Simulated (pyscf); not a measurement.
Structures and frequencies: ωB97X-D3(BJ)/def2-SVP in PySCF.

Estimate the classical barrier height and the reaction energy of HO–Si•(F)–F + H₂ → F–SiH•–F + H₂O at ωB97M-D3(BJ)/def2-TZVP. The step runs on the doublet surface, breaks O–Si, H–H and forms H–Si, H–O; take the separated reactants as zero.

ΔE‡ = 212.9 kJ/mol, ΔE = +91.0 kJ/mol. Zero-point energy shifts the barrier by +12.5 kJ/mol. It is a four-centre exchange, with an imaginary mode of 1321i cm⁻¹. On the product side the descent ends in a complex, 22.1 kJ/mol under the separated species and 147.4 kJ/mol under the saddle at ωB97X-D3(BJ)/def2-TZVP. At the saddle there is also a short H–Si contact that neither side keeps. One saddle was located; it need not be the lowest between these sides.
